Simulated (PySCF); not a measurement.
# 2-fluorobutane: NMR shifts at several levels of theory, part 2 of 2

PySCF 2.14.0. Atoms count from 0. Earlier steps stand in the parts before.

## (8) Shielding tensors: PBE0/cc-pVTZ

Job settings and geometry (Å):

```
{"job": {"kind": "nmr", "xc": "PBE0", "basis": "cc-pVTZ", "pop": true}, "charge": 0, "multiplicity": 1}
C      1.927173    -0.016097     0.254930
C      0.480852     0.407830     0.445723
C     -0.481058    -0.324475    -0.469915
C     -1.931496     0.033084    -0.248556
F     -0.330647    -1.688615    -0.269033
H      2.273997     0.191863    -0.769934
H      2.037607    -1.095596     0.432359
H      2.596105     0.514726     0.948314
H      0.366408     1.490277     0.266141
H      0.165945     0.229407     1.488611
H     -0.201413    -0.130813    -1.523297
H     -2.108654     1.097244    -0.463797
H     -2.579111    -0.566896    -0.903632
H     -2.219538    -0.163027     0.795826
```

Level: GIAO PBE0/cc-pVTZ NMR shielding, non-relativistic, gas phase.

Output:

```text
coarse grid: 11016 points
cycle   1  E = -257.4401078318  dE =  2.576e-01  |g| = 5.522e-01  |ddm| = 6.985e+00
cycle   2  E = -257.4088959141  dE =  3.121e-02  |g| = 7.384e-01  |ddm| = 1.772e+00
cycle   3  E = -257.4991568195  dE = -9.026e-02  |g| = 7.565e-02  |ddm| = 9.774e-01
cycle   4  E = -257.5000533113  dE = -8.965e-04  |g| = 3.132e-02  |ddm| = 1.428e-01
cycle   5  E = -257.5002503160  dE = -1.970e-04  |g| = 3.742e-03  |ddm| = 4.618e-02
cycle   6  E = -257.5002526839  dE = -2.368e-06  |g| = 1.206e-03  |ddm| = 6.209e-03
final grid: 104784 points
cycle   7  E = -257.4939701944  dE = -9.021e-05  |g| = 8.712e-03  |ddm| = 1.355e-01
cycle   8  E = -257.4939610817  dE =  9.113e-06  |g| = 1.106e-02  |ddm| = 3.086e-02
cycle   9  E = -257.4939873003  dE = -2.622e-05  |g| = 1.202e-03  |ddm| = 1.583e-02
cycle  10  E = -257.4939874956  dE = -1.953e-07  |g| = 3.398e-04  |ddm| = 1.838e-03
cycle  11  E = -257.4939875148  dE = -1.927e-08  |g| = 4.514e-05  |ddm| = 4.821e-04
cycle  12  E = -257.4939875152  dE = -3.523e-10  |g| = 2.059e-05  |ddm| = 9.365e-05
converged SCF energy = -257.4939875152

GIAO shielding tensors (ppm)
atom      isotropic    diamagn.    paramagn.     s11        s22        s33       span
  0 C      175.594     241.957     -66.363    163.116    175.071    188.597     25.481
  1 C      153.593     244.601     -91.007    142.672    146.102    172.007     29.335
  2 C       96.163     236.422    -140.259     63.020     83.123    142.344     79.324
  3 C      164.327     244.230     -79.903    148.307    156.483    188.191     39.884
  4 F      380.198     471.575     -91.377    361.898    382.227    396.468     34.570
  5 H       30.563      29.410       1.153     26.639     28.237     36.814     10.175
  6 H       29.880      29.371       0.510     25.303     29.296     35.042      9.739
  7 H       30.335      29.000       1.335     25.940     27.826     37.240     11.301
  8 H       29.945      31.077      -1.132     24.995     30.068     34.771      9.776
  9 H       29.882      31.293      -1.411     25.583     30.159     33.905      8.322
 10 H       26.967      30.272      -3.305     25.316     25.830     29.757      4.441
 11 H       30.329      29.526       0.803     26.490     28.380     36.117      9.628
 12 H       29.790      29.060       0.730     26.114     27.437     35.818      9.703
 13 H       30.188      29.760       0.428     26.899     28.978     34.687      7.788
```

It took 28 s on 1 thread of Arm Neoverse V1, shared host; peak memory 1 GiB.

In short: δ C2 91.1, C1 33.7, C3 23.0, C0 11.7, H10 4.32, H9 1.41 ppm.

## (9) Shielding tensors: PBE0/aug-cc-pVDZ

Same as in step 8 but for these lines:

```diff
@@ -1,2 +1,2 @@
-{"job": {"kind": "nmr", "xc": "PBE0", "basis": "cc-pVTZ", "pop": true}, "charge": 0, "multiplicity": 1}
+{"job": {"kind": "nmr", "xc": "PBE0", "basis": "aug-cc-pVDZ", "pop": true}, "charge": 0, "multiplicity": 1}
 C      1.927173    -0.016097     0.254930
```

Method: GIAO PBE0/aug-cc-pVDZ NMR shielding, non-relativistic, gas phase.

Output:

```text
coarse grid: 11016 points
cycle   1  E = -257.3698988348  dE =  2.884e-01  |g| = 5.050e-01  |ddm| = 8.155e+00
cycle   2  E = -257.3420443646  dE =  2.785e-02  |g| = 6.663e-01  |ddm| = 1.825e+00
cycle   3  E = -257.4235178576  dE = -8.147e-02  |g| = 7.418e-02  |ddm| = 9.521e-01
cycle   4  E = -257.4244735027  dE = -9.556e-04  |g| = 2.421e-02  |ddm| = 1.500e-01
cycle   5  E = -257.4246017504  dE = -1.282e-04  |g| = 3.389e-03  |ddm| = 5.006e-02
cycle   6  E = -257.4246038871  dE = -2.137e-06  |g| = 1.183e-03  |ddm| = 8.624e-03
final grid: 104784 points
cycle   7  E = -257.4316698561  dE = -3.403e-05  |g| = 8.783e-03  |ddm| = 1.904e-01
cycle   8  E = -257.4316595033  dE =  1.035e-05  |g| = 1.136e-02  |ddm| = 4.360e-02
cycle   9  E = -257.4316885619  dE = -2.906e-05  |g| = 1.147e-03  |ddm| = 2.035e-02
cycle  10  E = -257.4316887884  dE = -2.265e-07  |g| = 2.147e-04  |ddm| = 1.839e-03
cycle  11  E = -257.4316887966  dE = -8.219e-09  |g| = 3.806e-05  |ddm| = 4.208e-04
cycle  12  E = -257.4316887969  dE = -2.801e-10  |g| = 1.889e-05  |ddm| = 1.299e-04
converged SCF energy = -257.4316887969

GIAO shielding tensors (ppm)
atom      isotropic    diamagn.    paramagn.     s11        s22        s33       span
  0 C      183.650     206.910     -23.260    172.114    183.250    195.586     23.472
  1 C      161.511     214.443     -52.932    150.676    154.458    179.399     28.723
  2 C      106.972     204.123     -97.152     74.547     94.918    151.450     76.903
  3 C      172.931     219.084     -46.153    157.530    166.147    195.115     37.585
  4 F      385.089     473.571     -88.482    370.726    386.520    398.022     27.296
  5 H       30.616      25.592       5.023     26.750     28.343     36.755     10.005
  6 H       29.925      24.777       5.148     25.452     29.353     34.969      9.517
  7 H       30.363      26.869       3.494     25.995     27.930     37.164     11.169
  8 H       29.964      27.170       2.794     25.111     30.050     34.730      9.619
  9 H       29.916      26.208       3.708     25.671     30.190     33.886      8.215
 10 H       26.964      27.231      -0.267     25.303     25.786     29.804      4.502
 11 H       30.346      27.005       3.341     26.545     28.420     36.073      9.528
 12 H       29.810      25.984       3.825     26.109     27.561     35.759      9.650
 13 H       30.222      26.279       3.944     26.971     29.029     34.667      7.695
```

It took 17 s on 1 thread of Arm Neoverse V1, shared host; peak memory 0.88 GiB.

Key values: δ C2 88.1, C1 33.6, C3 22.2, C0 11.5, H10 4.43, H9 1.48 ppm.

## (10) NMR shieldings: PBE0/IGLO-III

Same as in step 9 but for these lines:

```diff
@@ -1,2 +1,2 @@
-{"job": {"kind": "nmr", "xc": "PBE0", "basis": "aug-cc-pVDZ", "pop": true}, "charge": 0, "multiplicity": 1}
+{"job": {"kind": "nmr", "xc": "PBE0", "basis": "IGLO-III", "pop": true}, "charge": 0, "multiplicity": 1}
 C      1.927173    -0.016097     0.254930
```

Level: GIAO PBE0/IGLO-III NMR shielding, non-relativistic, gas phase.

Output:

```text
coarse grid: 11016 points
cycle   1  E = -257.4472817547  dE =  2.609e-01  |g| = 5.559e-01  |ddm| = 2.183e+00
cycle   2  E = -257.4123567804  dE =  3.492e-02  |g| = 7.554e-01  |ddm| = 7.932e-01
cycle   3  E = -257.5064801890  dE = -9.412e-02  |g| = 8.191e-02  |ddm| = 4.910e-01
cycle   4  E = -257.5074786428  dE = -9.985e-04  |g| = 3.478e-02  |ddm| = 4.920e-02
cycle   5  E = -257.5077213810  dE = -2.427e-04  |g| = 3.895e-03  |ddm| = 1.862e-02
cycle   6  E = -257.5077238691  dE = -2.488e-06  |g| = 1.298e-03  |ddm| = 2.594e-03
final grid: 104784 points
cycle   7  E = -257.5100747749  dE = -9.710e-05  |g| = 8.385e-03  |ddm| = 5.751e-02
cycle   8  E = -257.5100666606  dE =  8.114e-06  |g| = 1.051e-02  |ddm| = 9.769e-03
cycle   9  E = -257.5100906907  dE = -2.403e-05  |g| = 1.185e-03  |ddm| = 5.029e-03
cycle  10  E = -257.5100908693  dE = -1.786e-07  |g| = 4.116e-04  |ddm| = 8.312e-04
cycle  11  E = -257.5100908964  dE = -2.709e-08  |g| = 5.036e-05  |ddm| = 2.361e-04
cycle  12  E = -257.5100908968  dE = -4.447e-10  |g| = 2.141e-05  |ddm| = 3.993e-05
converged SCF energy = -257.5100908968

GIAO shielding tensors (ppm)
atom      isotropic    diamagn.    paramagn.     s11        s22        s33       span
  0 C      171.937     245.331     -73.393    158.990    171.450    185.371     26.381
  1 C      148.960     250.854    -101.894    137.410    141.388    168.081     30.671
  2 C       89.947     244.833    -154.887     55.435     76.585    137.820     82.385
  3 C      160.311     248.163     -87.852    143.787    152.170    184.977     41.190
  4 F      377.652     466.083     -88.431    363.180    378.094    391.683     28.502
  5 H       30.646      29.227       1.419     26.684     28.383     36.871     10.187
  6 H       29.946      29.044       0.902     25.376     29.387     35.075      9.699
  7 H       30.424      27.461       2.962     26.005     27.963     37.303     11.298
  8 H       30.006      32.068      -2.062     25.043     30.140     34.835      9.791
  9 H       29.930      31.943      -2.013     25.606     30.238     33.947      8.341
 10 H       26.987      30.792      -3.806     25.341     25.835     29.784      4.443
 11 H       30.410      29.756       0.654     26.550     28.481     36.199      9.648
 12 H       29.862      27.903       1.959     26.115     27.610     35.862      9.747
 13 H       30.254      29.829       0.425     26.924     29.084     34.754      7.830
```

It took 25 s on 1 thread of Arm Neoverse V1, shared host; peak memory 1 GiB.

This run: δ C2 93.8, C1 34.8, C3 23.5, C0 11.8, H10 4.39, H9 1.44 ppm.

## (11) Nuclear shieldings: PBE0/pcSseg-0

Same as in step 10 but for these lines:

```diff
@@ -1,2 +1,2 @@
-{"job": {"kind": "nmr", "xc": "PBE0", "basis": "IGLO-III", "pop": true}, "charge": 0, "multiplicity": 1}
+{"job": {"kind": "nmr", "xc": "PBE0", "basis": "pcSseg-0", "pop": true}, "charge": 0, "multiplicity": 1}
 C      1.927173    -0.016097     0.254930
```

Level: GIAO PBE0/pcSseg-0 NMR shielding, non-relativistic, gas phase.

Output:

```text
coarse grid: 11016 points
cycle   1  E = -256.8098639589  dE =  2.326e-01  |g| = 4.681e-01  |ddm| = 3.238e+00
cycle   2  E = -256.7899606341  dE =  1.990e-02  |g| = 6.164e-01  |ddm| = 1.073e+00
cycle   3  E = -256.8536217565  dE = -6.366e-02  |g| = 4.281e-02  |ddm| = 5.757e-01
cycle   4  E = -256.8539677760  dE = -3.460e-04  |g| = 1.935e-02  |ddm| = 5.837e-02
cycle   5  E = -256.8540512301  dE = -8.345e-05  |g| = 1.250e-03  |ddm| = 2.091e-02
cycle   6  E = -256.8540515223  dE = -2.922e-07  |g| = 6.758e-04  |ddm| = 2.429e-03
final grid: 104784 points
cycle   7  E = -256.8123342147  dE = -1.833e-05  |g| = 4.705e-03  |ddm| = 2.015e-02
cycle   8  E = -256.8123332540  dE =  9.607e-07  |g| = 5.200e-03  |ddm| = 1.054e-02
cycle   9  E = -256.8123399010  dE = -6.647e-06  |g| = 5.154e-04  |ddm| = 5.487e-03
cycle  10  E = -256.8123399366  dE = -3.561e-08  |g| = 9.587e-05  |ddm| = 5.233e-04
cycle  11  E = -256.8123399382  dE = -1.526e-09  |g| = 2.330e-05  |ddm| = 1.100e-04
cycle  12  E = -256.8123399383  dE = -1.237e-10  |g| = 5.970e-06  |ddm| = 3.028e-05
converged SCF energy = -256.8123399383

GIAO shielding tensors (ppm)
atom      isotropic    diamagn.    paramagn.     s11        s22        s33       span
  0 C      179.788     244.974     -65.187    166.921    179.301    193.141     26.220
  1 C      159.913     247.467     -87.554    146.872    151.508    181.358     34.486
  2 C      101.067     244.939    -143.872     64.808     87.135    151.259     86.451
  3 C      166.896     247.110     -80.214    148.529    159.340    192.819     44.290
  4 F      405.554     470.850     -65.296    383.732    409.109    423.821     40.089
  5 H       31.878      28.846       3.033     27.821     29.625     38.189     10.368
  6 H       31.114      28.534       2.580     26.142     30.556     36.642     10.500
  7 H       31.703      28.909       2.794     27.025     29.054     39.030     12.005
  8 H       31.627      31.347       0.281     26.583     31.541     36.757     10.174
  9 H       31.336      31.118       0.218     27.036     31.407     35.565      8.529
 10 H       28.486      30.463      -1.976     26.867     27.166     31.427      4.560
 11 H       31.695      28.946       2.749     27.631     29.775     37.681     10.050
 12 H       30.938      28.781       2.157     26.947     28.511     37.354     10.407
 13 H       31.275      28.953       2.322     27.931     29.622     36.273      8.342
```

Wall time 4.1 s (1 thread of Arm Neoverse V1, shared host); peak memory 0.43 GiB.

This run: δ C2 92.5, C1 33.6, C3 26.6, C0 13.7, H10 4.35, H11 1.53 ppm (means over like atoms).

## (12) Nuclear shieldings: PBE0/pcSseg-2

Same as in step 11 but for these lines:

```diff
@@ -1,2 +1,2 @@
-{"job": {"kind": "nmr", "xc": "PBE0", "basis": "pcSseg-0", "pop": true}, "charge": 0, "multiplicity": 1}
+{"job": {"kind": "nmr", "xc": "PBE0", "basis": "pcSseg-2", "pop": true}, "charge": 0, "multiplicity": 1}
 C      1.927173    -0.016097     0.254930
```

Level: GIAO PBE0/pcSseg-2 NMR shielding, non-relativistic, gas phase.

Output:

```text
coarse grid: 11016 points
cycle   1  E = -257.4409423945  dE =  2.571e-01  |g| = 5.553e-01  |ddm| = 2.234e+00
cycle   2  E = -257.4070226703  dE =  3.392e-02  |g| = 7.454e-01  |ddm| = 8.029e-01
cycle   3  E = -257.5005738454  dE = -9.355e-02  |g| = 8.112e-02  |ddm| = 4.769e-01
cycle   4  E = -257.5016095629  dE = -1.036e-03  |g| = 2.966e-02  |ddm| = 5.461e-02
cycle   5  E = -257.5017909064  dE = -1.813e-04  |g| = 4.068e-03  |ddm| = 2.024e-02
cycle   6  E = -257.5017936342  dE = -2.728e-06  |g| = 1.238e-03  |ddm| = 3.426e-03
final grid: 104784 points
cycle   7  E = -257.5035662431  dE = -1.110e-04  |g| = 8.149e-03  |ddm| = 5.606e-02
cycle   8  E = -257.5035585138  dE =  7.729e-06  |g| = 1.024e-02  |ddm| = 1.132e-02
cycle   9  E = -257.5035819305  dE = -2.342e-05  |g| = 1.111e-03  |ddm| = 6.232e-03
cycle  10  E = -257.5035820907  dE = -1.601e-07  |g| = 4.064e-04  |ddm| = 8.165e-04
cycle  11  E = -257.5035821166  dE = -2.588e-08  |g| = 4.773e-05  |ddm| = 2.309e-04
cycle  12  E = -257.5035821169  dE = -3.753e-10  |g| = 2.091e-05  |ddm| = 4.713e-05
converged SCF energy = -257.5035821169

GIAO shielding tensors (ppm)
atom      isotropic    diamagn.    paramagn.     s11        s22        s33       span
  0 C      171.893     239.376     -67.483    158.894    171.479    185.304     26.410
  1 C      148.955     245.193     -96.238    137.400    141.372    168.092     30.692
  2 C       89.466     240.156    -150.690     54.904     75.963    137.531     82.626
  3 C      160.248     241.238     -80.990    143.755    152.054    184.935     41.180
  4 F      377.219     469.685     -92.466    362.061    377.267    392.330     30.269
  5 H       30.512      29.216       1.296     26.524     28.193     36.819     10.295
  6 H       29.821      29.117       0.704     25.223     29.205     35.034      9.811
  7 H       30.276      27.915       2.362     25.815     27.759     37.255     11.439
  8 H       29.884      31.925      -2.041     24.897     29.986     34.769      9.872
  9 H       29.817      31.968      -2.151     25.466     30.081     33.905      8.439
 10 H       26.896      31.219      -4.323     25.215     25.756     29.717      4.502
 11 H       30.278      29.568       0.710     26.401     28.296     36.137      9.736
 12 H       29.725      28.158       1.567     25.950     27.400     35.825      9.876
 13 H       30.127      29.606       0.521     26.781     28.910     34.690      7.909
```

Wall time 36 s (1 thread of Arm Neoverse V1, shared host); peak memory 1.2 GiB.

This run: δ C2 94.7, C1 35.2, C3 23.9, C0 12.2, H10 4.35, H9 1.43 ppm.

## (13) Comparing the runs: NMR shifts

Shifts (ppm) of some atoms, chosen among heavy atoms and hydrogens apart, means over like atoms, with basis size and wall time:

```csv
run,C2,C1,C3,C0,H10,H11,F4,functions,time
PBE0/6-31G*,84.7,30.9,22.6,12.3,4.54,1.18,-196.4,88,6 s
"PBE0/6-311+G(2d,p)",90.2,33.4,22.3,11.1,4.37,1.18,-203.1,189,16 s
PBE0/def2-SVP,86.4,31.3,22.1,11.6,4.16,1.10,-184.5,115,7.5 s
PBE0/def2-TZVP,92.4,34.1,23.0,11.9,4.35,1.18,-199.8,209,19 s
PBE0/cc-pVDZ,88.2,34.0,23.4,12.8,4.21,1.12,-191.2,115,8 s
PBE0/cc-pVTZ,91.1,33.7,23.0,11.7,4.32,1.19,-197.6,276,28 s
PBE0/aug-cc-pVDZ,88.1,33.6,22.2,11.5,4.43,1.27,-190.9,196,17 s
PBE0/IGLO-III,93.8,34.8,23.5,11.8,4.39,1.20,-203.0,265,25 s
PBE0/pcSseg-0,92.5,33.6,26.6,13.7,4.35,1.53,-227.2,63,4.1 s
PBE0/pcSseg-2,94.7,35.2,23.9,12.2,4.35,1.20,-201.4,306,36 s
```

## (14) Outcome

The summary covers parts 1 to 2.

| quantity | value |
| --- | --- |
| point group | C1 |
| rotational constants (main isotopes) | 8.28, 3.49, 2.71 GHz |
| 13C shifts against TMS (PBE0/6-31G*) | 84.7, 30.9, 22.6, 12.3 ppm |
| 1H shifts against TMS (PBE0/6-31G*, means over atoms taken as alike) | 4.54, 1.54, 1.28, 1.18, 1.09 ppm |
| 19F shifts against CFCl3 (PBE0/6-31G*) | -196.4 ppm |
| range of the shift of F4 | -227.2 to -184.5 ppm |

**Reading.** Single values in the summary come from the first run of each kind that ended normally (PBE0/6-31G*), which need not be the best level. Relaxing lowered the energy by 0.127 eV in 7 steps; the close pair that moved most is C0–H6, from 1.063 to 1.100 Å. At PBE0/6-31G*: Shielding is most anisotropic at C2 (span 75 ppm, paramagnetic term -128 ppm). In ppm, F4 moves most: its shift spreads over 42.7 ppm, from -227.2 (PBE0/pcSseg-0) to -184.5 (PBE0/def2-SVP). Most of that comes from the computed reference, not from the atom's own shielding.
